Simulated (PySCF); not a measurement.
Structure problem from calculated spectra and properties.

Formula: C2H3N3.

| Quantity | Value |
| --- | --- |
| Couplings | largest of the computed one-bond spin–spin couplings (means over like bonds): 13C–1H +206.2, 13C–1H +203.7, 15N–1H -108.6, 13C–13C +73.7, 15N–15N -19.1, 15N–15N -18.0, 15N–13C -15.8, 15N–13C +9.2 Hz [B3LYP/pcJ-1] |
| 1H NMR | chemical shifts (computed TMS as zero) by class: 10.95 (1 H), 7.69 (1 H), 7.50 (1 H) ppm [GIAO KT2/pcSseg-2] |
| Valence photoelectron | vertical ionisation energy: 10.13 eV [ΔSCF wB97X-D/def2-SVPD] |
| Dipole | 4.54 D [wB97X-D/def2-SVPD] |
| Rotational structure | rotational constants A, B, C: 10.156, 10.002, 5.039 GHz [PBE0-D3(BJ)/def2-SVP] |
| 13C NMR | chemical shifts (computed TMS as zero) by class: 129.0 (1 C), 115.5 (1 C) ppm [GIAO KT2/pcSseg-2] |
| XPS | C1s 291.5, C1s 292.1, N1s 405.6, N1s 406.5, N1s 407.8 eV [ΔSCF SCAN, pcX-2 on the ionised atom, pcseg-1 elsewhere, spin-free X2C] |
| NMR, other nuclei | isotropic shieldings of nuclei other than C and H, by class: -112 (1 N), -104 (1 N), 23 (1 N) ppm [GIAO KT2/pcSseg-2] |

The electronic properties come from PySCF, for the isolated species, density fitting. Levels stand in brackets. Isolated species at its PBE0-D3(BJ)/def2-SVP geometry, gas phase. Each NMR value is the plain mean over a class of atoms that symmetry, rotation or inversion makes alike.

Task: What is the compound? Reason from the data.

Result: Numbering: `[cH:1]1[cH:2][nH:3][n:4][n:5]1`. Its formula, C2H3N3, gives 3 degrees of unsaturation: 1 ring and 2 π bonds in the structure found (Kekulé form). 2 carbons fall into 2 classes; from least to most shielded: aromatic CH next to a ring nitrogen [C1] (129.0 ppm), aromatic CH next to a ring nitrogen [C2] (115.5 ppm). Hydrogen classes from least to most shielded: 1 H on a pyrrole-type nitrogen, N3 (10.95 ppm), 1 H on an aromatic CH next to a ring nitrogen, C1 (7.69 ppm), 1 H on an aromatic CH next to a ring nitrogen, C2 (7.50 ppm). The other shieldings belong to: -112 ppm, pyridine-type nitrogen [N4]; -104 ppm, pyridine-type nitrogen [N5]; 23 ppm, pyrrole-type nitrogen [N3]. The couplings run between: +206.2 Hz, aromatic CH next to a ring nitrogen [C1] and its hydrogen; +203.7 Hz, aromatic CH next to a ring nitrogen [C2] and its hydrogen; -108.6 Hz, pyrrole-type nitrogen [N3] and its hydrogen; +73.7 Hz, aromatic CH next to a ring nitrogen [C1] and aromatic CH next to a ring nitrogen [C2]; -19.1 Hz, pyridine-type nitrogen [N4] and pyridine-type nitrogen [N5]; -18.0 Hz, pyrrole-type nitrogen [N3] and pyridine-type nitrogen [N4]; -15.8 Hz, pyrrole-type nitrogen [N3] and aromatic CH next to a ring nitrogen [C2]; +9.2 Hz, pyridine-type nitrogen [N5] and aromatic CH next to a ring nitrogen [C1]. The core levels belong to: C1s 291.5 eV, aromatic CH next to a ring nitrogen [C1]; C1s 292.1 eV, aromatic CH next to a ring nitrogen [C2]; N1s 405.6 eV, pyridine-type nitrogen [N5]; N1s 406.5 eV, pyridine-type nitrogen [N4]; N1s 407.8 eV, pyrrole-type nitrogen [N3]. The first electron is taken from the HOMO, whose largest Löwdin shares are 0.28 on each of 2 atoms of one kind (aromatic CH next to a ring nitrogen), 0.23 on a pyridine-type nitrogen and 0.10 on the pyrrole-type nitrogen. The optimised geometry has point group Cs and is an asymmetric top. Structure: `c1c[nH]nn1`. Computed isomers that give other values at the same levels: `c1nc[nH]n1` (core binding energies: C1s 292.1, C1s 292.7, N1s 405.1, N1s 405.9, N1s 407.7 eV). The assignments are read from this structure; whether some other isomer fits the data as well wasn't checked.

Time and hardware: 6 timed runs behind this (inputs of 8 atoms) took 15 to 37 s of wall time each (median 21 s), on one thread of Arm Neoverse V1 or Arm Neoverse V2. Of these: B3LYP/pcJ-1 indirect spin-spin coupling, 15 s; PBE0-D3(BJ)/def2-SVP geometry optimisation, 20 s; KT2/pcSseg-2 NMR shielding, 21 s; TDDFT wB97X-D/def2-SVPD, 37 s. Each time covers all that its run computed. The hosts were shared with other jobs.
